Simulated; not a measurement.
1T (CdI2-type) PtSe2 was calculated with r²SCAN+rVV10 (PAW).

Run with plane-wave cutoff 600 eV, 24×24×16 k mesh (along the axes of the cell as run), Fermi–Dirac smearing 0.05 eV, scalar-relativistic PAW data made under PBE.

Cell (relaxed at this level):

```xyz
3
Lattice="3.7272 0.0000 0.0000 -1.8636 3.2278 0.0000 0.0000 0.0000 5.2933" Properties=species:S:1:pos:R:3 pbc="T T T"
Pt     0.0000     0.0000     0.0000
Se     0.0000     2.1519     1.3001
Se     1.8636     1.0759     3.9932
```

Problem. What does this level give for the elastic constant C33, elastic constant C44, Voigt–Reuss–Hill bulk modulus, elastic constant C11, elastic constant C12, elastic constant C13 and elastic constant C66?

Solution. 
- elastic constant C33 = 19.9 GPa
- elastic constant C44 = 24.6 GPa
- Voigt–Reuss–Hill bulk modulus = 43.1 GPa
- elastic constant C11 = 178 GPa
- elastic constant C12 = 57.0 GPa
- elastic constant C13 = 28.9 GPa
- elastic constant C66 = 60.6 GPa

Note: the solid has no gap at this level, which affects its response.

Elastic constants are with the ions relaxed.

Spin–orbit coupling is not included.

The computed numbers hold no vibrational or temperature effects.

It cost around 7 core-hours (rough) of CPU time.
